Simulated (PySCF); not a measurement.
These 7 structures share the formula C4H5NS. Theory: PBE0-D3(BJ)/def2-SVP geometry optimisation, gas phase in PySCF 2.14.0. Energies are electronic, without zero-point or thermal terms, for one conformer each. No frequencies were run at this level. Point groups hold within 0.08 Å.

Problem. Rank from lowest to highest electronic energy at this level (kcal/mol).
A. `Nc1cccs1`
B. 4-methylisothiazole, `n1cc(cs1)C`
C. 5-methylthiazole (`Cc1cncs1`)
D. `Cc1ccns1` (5-methyl-isothiazole)
E. `[CH3:1][C:2](=[S:3])[CH2:4][C:5]#[N:6]` with C1–C2–C4–C5 -39°
F. 4-methylthiazole, `Cc1cscn1`
G. 2-methylthiazole (`Cc1nccs1`)

Solution. G (0.0), F (0.8), C (1.8), A (6.1), D (7.0), B (8.0), E (25.7).

As drawn, the lowest has an aromatic ring, which the highest lacks; the highest has a C≡N group and a C=S bond, which the lowest lacks. Neighbours under 2.5 kcal/mol apart (Cc1nccs1 and Cc1cscn1; Cc1cscn1 and Cc1cncs1; Nc1cccs1 and Cc1ccns1; Cc1ccns1 and Cc1cnsc1) can change places with a better method, another conformer or zero-point energy.

```
    SMILES      E (Eh)  E rel (kcal/mol)  dipole (D)  point group     A, B, C (MHz)
  Cc1nccs1  -607.72002               0.0        1.19      near Cs  5333, 3276, 2056
  Cc1cscn1  -607.71869               0.8        1.22           Cs  7338, 2530, 1904
  Cc1cncs1  -607.71709               1.8        2.02           Cs  5395, 3184, 2028
  Nc1cccs1  -607.71028               6.1        1.86            –  5321, 3239, 2018
  Cc1ccns1  -607.70882               7.0        3.01      near Cs  5650, 3130, 2040
  Cc1cnsc1  -607.70734               8.0        2.80           Cs  7360, 2514, 1896
CC(=S)CC#N  -607.67905              25.7        2.17           C1  6817, 1606, 1381
```

Problem. As an exercise, what shares would exp(−E/RT) give at 1000 K from these electronic energies alone (no entropy, no degeneracies)?

Solution. RT = 1.987 kcal/mol: Cc1nccs1 46.6 %, Cc1cscn1 30.6 %, Cc1cncs1 18.5 %, Nc1cccs1 2.1 %, Cc1ccns1 1.4 %, Cc1cnsc1 0.8 %, CC(=S)CC#N under 0.1 %.

Timing: 7 timed runs behind this (PBE0-D3(BJ)/def2-SVP geometry optimisation; inputs of 11 atoms) took 30 to 58 s of wall time each (median 45 s), on one thread of various Arm Neoverse and Intel Xeon processors (where recorded). Some hosts were shared with other jobs.
